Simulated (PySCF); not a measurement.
# BN (SMILES B#N): NEVPT2(4,4)/STO-3G

What is the energy change on altering one bond length of BN at NEVPT2(4,4)/STO-3G? The job is set up through a Python script.

The calculation is run with PySCF 2.14.0.

## (1) The system as given

The species is BN (2 atoms), meant as a triplet with charge 0. SMILES: `B#N`. Geometry: relaxed at PBE0-D4/def2-TZVP.

Bond lengths: B1–N2 1.315 Å.

## (2) A single-point energy at NEVPT2(4,4)/STO-3G

calc.py reads:

```python
import numpy
from pyscf import gto, scf, mp, mcscf, mrpt

mol = gto.Mole()
mol.atom = '''
B    0.000000   0.000000  -0.023520
N    0.000000   0.000000   1.291950
'''
mol.basis = 'sto-3g'
mol.spin = 2
mol.charge = 0
mol.verbose = 4
mol.max_memory = 1860
mol.build()

mf = scf.ROHF(mol)
mf.conv_tol = 1e-10
mf.kernel()
if not mf.converged:
    mf = mf.newton().run(mf.mo_coeff, mf.mo_occ)

pt = mp.MP2(scf.addons.convert_to_uhf(mf)).run()
noons, natorbs = mcscf.addons.make_natural_orbitals(pt)
print('natural occupations', numpy.round(noons[:40], 4))
cas = mcscf.CASSCF(mf, 4, 4)
cas.fix_spin_(ss=2.0)
cas.natorb = True
cas.kernel(natorbs)
e_pt2 = mrpt.NEVPT(cas).kernel()
etot = cas.e_tot + e_pt2
print('Final energy', etot)
```

The run is started by

```
$ OMP_NUM_THREADS=1 python calc.py
```

Standard output:

```text
PySCF version 2.14.0

[INPUT] num. atoms = 2
[INPUT] num. electrons = 12
[INPUT] charge = 0
[INPUT] spin (= nelec alpha-beta = 2S) = 2
[INPUT] symmetry False subgroup None
[INPUT] Mole.unit = angstrom
[INPUT] Symbol           X                Y                Z      unit          X                Y                Z       unit  Magmom
[INPUT]  1 B      0.000000000000   0.000000000000  -0.023520000000 AA    0.000000000000   0.000000000000  -0.044446358450 Bohr   0.0
[INPUT]  2 N      0.000000000000   0.000000000000   1.291950000000 AA    0.000000000000   0.000000000000   2.441431666632 Bohr   0.0

nuclear repulsion = 14.0795323209195
number of shells = 6
number of NR pGTOs = 30
number of NR cGTOs = 10
basis = sto-3g
ecp = {}

******** <class 'pyscf.scf.rohf.ROHF'> ********
method = ROHF
initial guess = minao
damping factor = 0
level_shift factor = 0
DIIS = <class 'pyscf.scf.diis.CDIIS'>
diis_start_cycle = 1
diis_space = 8
diis_damp = 0
SCF conv_tol = 1e-10
SCF conv_tol_grad = None
SCF max_cycles = 50
direct_scf = True
direct_scf_tol = 1e-13
num. doubly occ = 5  num. singly occ = 2
Set gradient conv threshold to 1e-05
init E= -77.8368816738361
  HOMO = -0.0930582314220969  LUMO = 0.283305188959967  gap/eV = 10.24137
cycle= 1 E= -77.883518151963  delta_E= -0.0466  |g|= 0.256  |ddm|= 1.58
  HOMO = -0.0690158047540207  LUMO = 0.328381172681754  gap/eV = 10.81372
cycle= 2 E= -77.8848739625554  delta_E= -0.00136  |g|= 0.264  |ddm|= 0.567
[... 24 lines left out ...]
converged SCF energy = -77.9388225240137
[... 31 lines left out ...]
sorting_mo_energy = False
[... 20 lines left out ...]
1-step CASSCF converged in   3 macro ( 20 JK   8 micro) steps
[... 2 lines left out ...]
Natural orbital (expansion on meta-Lowdin AOs) in CAS space
[... 2 lines left out ...]
0 B 2s          -0.00000  -0.62995   0.35718   0.00000
0 B 2px          0.00417   0.23763   0.41911   0.00501
[... 6 lines of this table left out ...]
1 N 2pz          0.00000  -0.16664   0.09448   0.00000
<CAS-nat-orb|mo-hf>  5      5        0.99718774
<CAS-nat-orb|mo-hf>  6      6       -0.86878161
<CAS-nat-orb|mo-hf>  6      7        0.49159537
<CAS-nat-orb|mo-hf>  7      6        0.49259910
<CAS-nat-orb|mo-hf>  7      7        0.86701136
<CAS-nat-orb|mo-hf>  8      8        0.99718774
CASSCF energy = -77.9789523386666
CASCI E = -77.9789523386666  E(CI) = -4.14622925272090  S^2 = 2.0000000

******** <class 'pyscf.mrpt.nevpt2.NEVPT'> ********
NEVPT2 (3e+1e, 4o), ncore = 4, nvir = 2
root = 0
Natural occ [1.87691854 1.         1.         0.12308146]
Natural orbital (expansion on meta-Lowdin AOs) in CAS space
               #1        #2        #3        #4
0 B 1s           0.00000   0.01079  -0.00684  -0.00000
0 B 2s          -0.00000  -0.61159   0.38778   0.00000
0 B 2px          0.00417   0.25799   0.40689   0.00501
[... 6 lines of this table left out ...]
1 N 2pz          0.00000  -0.16178   0.10258   0.00000
<CAS-nat-orb|mo-hf>  5      5        0.99718774
<CAS-nat-orb|mo-hf>  6      6       -0.84345860
<CAS-nat-orb|mo-hf>  6      7        0.53371205
<CAS-nat-orb|mo-hf>  7      6        0.53480177
<CAS-nat-orb|mo-hf>  7      7        0.84173996
<CAS-nat-orb|mo-hf>  8      8        0.99718774
Sr    (-1)',   E = -0.01266686715602
Si    (+1)',   E = -0.00344675428223
Sijrs (0)  ,   E = -0.00602370011733
Sijr  (+1) ,   E = -0.00322943815985
Srsi  (-1) ,   E = -0.00713308295768
Srs   (-2) ,   E = -0.00099178431562
Sij   (+2) ,   E = -0.00080473516919
Sir   (0)' ,   E = -0.01590865387553
Nevpt2 Energy = -0.050205016033464
Final energy -78.02915735470003
```

Run time: 0.76 s. Hardware: 1 thread of Arm Neoverse V2, shared host; peak memory 0.12 GiB.

## (3) The distorted shape

input.xyz reads:

```xyz
2

B      0.000000     0.000000    -0.286650
N      0.000000     0.000000     1.291950
```

run.py reads:

```python
import numpy
from pyscf import gto, scf, mp, mcscf, mrpt

mol = gto.Mole()
mol.atom = 'input.xyz'
mol.verbose = 3
mol.basis = 'sto-3g'
mol.max_memory = 1860
mol.spin = 2
mol.build()

mf = mol.ROHF()
mf.conv_tol = 1e-10
mf.kernel()
if not mf.converged:
    mf = mf.newton().run(mf.mo_coeff, mf.mo_occ)

pt = mp.MP2(scf.addons.convert_to_uhf(mf)).run()
noons, natorbs = mcscf.addons.make_natural_orbitals(pt)
print('natural occupations', numpy.round(noons[:40], 4))
cas = mcscf.CASSCF(mf, 4, 4)
cas.fix_spin_(ss=2.0)
cas.natorb = True
cas.kernel(natorbs)
e_pt2 = mrpt.NEVPT(cas).kernel()
e_tot = cas.e_tot + e_pt2
print('Final energy', e_tot)
```

The run is started by

```
$ OMP_NUM_THREADS=1 python run.py
```

Standard output:

```text
SCF not converged.
SCF energy = -77.8705275591829
converged SCF energy = -77.8711683748301
E(UMP2) = -77.9794524665998  E_corr = -0.108284091769687
E(SCS-UMP2) = -77.9785522578197  E_corr = -0.107383882989579
natural occupations [2.     2.     1.993  1.9527 1.9251 1.0125 0.9825 0.0796 0.0286 0.026 ]
CASSCF energy = -77.9386313301593
CASCI E = -77.9386313301593  E(CI) = -3.85565436076921  S^2 = 2.0000000
Sr    (-1)',   E = -0.00543215424206
Si    (+1)',   E = -0.00429016768334
Sijrs (0)  ,   E = -0.00913928294079
Sijr  (+1) ,   E = -0.00305119357098
Srsi  (-1) ,   E = -0.00557927921378
Srs   (-2) ,   E = -0.00056290658375
Sij   (+2) ,   E = -0.00057557112035
Sir   (0)' ,   E = -0.01592092032438
Nevpt2 Energy = -0.044551475679423
Final energy -77.98318280583872
```

It took 0.8 s on 1 thread of Arm Neoverse V2, shared host; peak memory 0.12 GiB.

## (4) Outcome


| quantity | value |
| --- | --- |
| first shape: total energy | -78.02916 Eh |
| first shape: dipole moment (Hartree–Fock density) | 2.26 D |
| distorted shape: total energy | -77.98318 Eh |
| distorted shape: dipole moment (Hartree–Fock density) | 2.29 D |
| energy change with the B1–N2 bond stretched from 1.315 to 1.579 Å | 1.251 eV |

**Reading.** With the B1–N2 bond stretched from 1.315 to 1.579 Å the energy rises by 1.25 eV (29 kcal/mol). The first shape isn't relaxed at this level, so the change isn't measured from a minimum. The minimal basis adds a large error of its own.
